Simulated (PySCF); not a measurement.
**BH3 (SMILES [H]B([H])[H]) at NEVPT2(6,7)/6-31G**

What is the vertical ionisation energy of BH3 at NEVPT2(6,7)/6-31G? The job is set up through a Python script.

The results are computed with PySCF 2.14.0.

12 further runs of the same task are left out: 1 that didn't finish, 11 set aside as unsound or not needed.

**1. The structure to begin with**

BH3: 4 atoms, total charge 0, spin state singlet. As SMILES, `[H]B([H])[H]`. Geometry: relaxed at GFN2-xTB.

Bond lengths: B1–H2 1.164 Å, B1–H3 1.165 Å, B1–H4 1.165 Å. Angles: H2–B1–H3 120.0°, H2–B1–H4 120.0°, H3–B1–H4 120.0°.

**2. The energy at NEVPT2(6,7)/6-31G**

File calc.py:

```python
import numpy
from pyscf import gto, scf, mp, mcscf, mrpt

mol = gto.M(
    atom='''
B      0.000060     0.000030    -0.001400
H      1.163870    -0.030320     0.015280
H     -0.555340     1.023410    -0.018650
H     -0.608600    -0.993120     0.004770
''',
    max_memory=1860,
    verbose=4,
    basis='6-31g',
)

mf = mol.RHF()
mf.conv_tol = 1e-10
mf.kernel()
if not mf.converged:
    mf = mf.newton().run(mf.mo_coeff, mf.mo_occ)

pt = mp.MP2(scf.addons.convert_to_uhf(mf)).run()
noons, natorbs = mcscf.addons.make_natural_orbitals(pt)
print('natural occupations', numpy.round(noons[:40], 4))
cas = mcscf.CASSCF(mf, 7, 6)
cas.fix_spin_(ss=0.0)
cas.natorb = True
cas.kernel(natorbs)
e_pt2 = mrpt.NEVPT(cas).kernel()
energy = cas.e_tot + e_pt2
print('E(%s) = %.9f' % ('NEVPT2', energy))
```

The run is started by

```sh
OMP_NUM_THREADS=1 python calc.py
```

Output:

```text
PySCF version 2.14.0

[INPUT] num. atoms = 4
[INPUT] num. electrons = 8
[INPUT] charge = 0
[INPUT] spin (= nelec alpha-beta = 2S) = 0
[INPUT] symmetry False subgroup None
[INPUT] Mole.unit = angstrom
[INPUT] Symbol           X                Y                Z      unit          X                Y                Z       unit  Magmom
[INPUT]  1 B      0.000060000000   0.000030000000  -0.001400000000 AA    0.000113383567   0.000056691784  -0.002645616574 Bohr   0.0
[INPUT]  2 H      1.163870000000  -0.030320000000   0.015280000000 AA    2.199395544598  -0.057296496097   0.028875015183 Bohr   0.0
[INPUT]  3 H     -0.555340000000   1.023410000000  -0.018650000000 AA   -1.049440506016   1.933964613141  -0.035243392223 Bohr   0.0
[INPUT]  4 H     -0.608600000000  -0.993120000000   0.004770000000 AA   -1.150087319410  -1.876724808828   0.009013993614 Bohr   0.0

[... 40 lines left out ...]
converged SCF energy = -26.376094329036
[... 33 lines left out ...]
sorting_mo_energy = False
[... 24 lines left out ...]
1-step CASSCF converged in   5 macro ( 46 JK  11 micro) steps
[... 3 lines left out ...]
Natural orbital (expansion on meta-Lowdin AOs) in CAS space
[... 24 lines left out ...]
CASSCF energy = -26.4260125765072
[... 7 lines left out ...]
Natural orbital (expansion on meta-Lowdin AOs) in CAS space
[... 32 lines left out ...]
Nevpt2 Energy = -0.015756078924078
E(NEVPT2) = -26.441768655
```

It took 1.6 s on 1 thread of Arm Neoverse V1, shared host; peak memory 0.12 GiB.

**3. The doublet cation, same level**

File run.py:

```python
import numpy
from pyscf import gto, scf, mp, mcscf, mrpt

mol = gto.Mole()
mol.atom = 'B 0.000060 0.000030 -0.001400; H 1.163870 -0.030320 0.015280; H -0.555340 1.023410 -0.018650; H -0.608600 -0.993120 0.004770'
mol.basis = '6-31g'
mol.max_memory = 1860
mol.spin = 1
mol.verbose = 3
mol.charge = 1
mol.build()

calc0 = mol.ROHF()
calc0.conv_tol = 1e-10
calc0.kernel()
if not calc0.converged:
    calc0 = calc0.newton().run(calc0.mo_coeff, calc0.mo_occ)

pt = mp.MP2(scf.addons.convert_to_uhf(calc0)).run()
noons, natorbs = mcscf.addons.make_natural_orbitals(pt)
print('natural occupations', numpy.round(noons[:40], 4))
cas = mcscf.CASSCF(calc0, 7, 5)
cas.fix_spin_(ss=0.75)
cas.natorb = True
cas.kernel(natorbs)
e_pt2 = mrpt.NEVPT(cas).kernel()
etot = cas.e_tot + e_pt2
print('Final energy', etot)
```

The run is started by

```sh
OMP_NUM_THREADS=1 python run.py
```

Output:

```text
converged SCF energy = -25.9083865820821
E(UMP2) = -25.9522395929001  E_corr = -0.0438530108180457
E(SCS-UMP2) = -25.9579753737236  E_corr = -0.0495887916415465
natural occupations [1.9999e+00 1.9841e+00 1.9836e+00 9.9970e-01 9.2000e-03 7.8000e-03
 4.1000e-03 3.7000e-03 3.2000e-03 2.4000e-03 1.4000e-03 5.0000e-04
 4.0000e-04 1.0000e-04 1.0000e-04]
CASSCF energy = -25.9573155212000
CASCI E = -25.9573155212000  E(CI) = -8.85183412627030  S^2 = 0.7500000
Sr    (-1)',   E = -0.00624018118107
Si    (+1)',   E = -0.00021397697713
Sijrs (0)  ,   E = -0.00008454991589
Sijr  (+1) ,   E = -0.00021438982427
Srsi  (-1) ,   E = -0.00010613650449
Srs   (-2) ,   E = -0.00444804506976
Sij   (+2) ,   E = -0.00013150824269
Sir   (0)' ,   E = -0.00037894216923
Nevpt2 Energy = -0.011817729884527
Final energy -25.969133251084564
```

It took 1.3 s on 1 thread of Arm Neoverse V1, shared host; peak memory 0.12 GiB.

**4. Summary of results**

Level: NEVPT2(6,7)/6-31G.

| quantity | value |
| --- | --- |
| singlet BH3: total energy | -26.44177 Eh |
| singlet BH3: dipole moment (Hartree–Fock density) | 0.01 D |
| singlet BH3: HOMO energy (Hartree–Fock orbitals) | -13.61 eV |
| singlet BH3: LUMO energy (Hartree–Fock orbitals) | 2.37 eV |
| singlet BH3: HOMO–LUMO gap (Hartree–Fock orbitals) | 15.98 eV |
| doublet cation: total energy | -25.96913 Eh |
| vertical ionisation energy (to the doublet cation) | 12.861 eV |

What this shows: Removing an electron at fixed nuclei costs 12.86 eV (1241 kJ/mol).
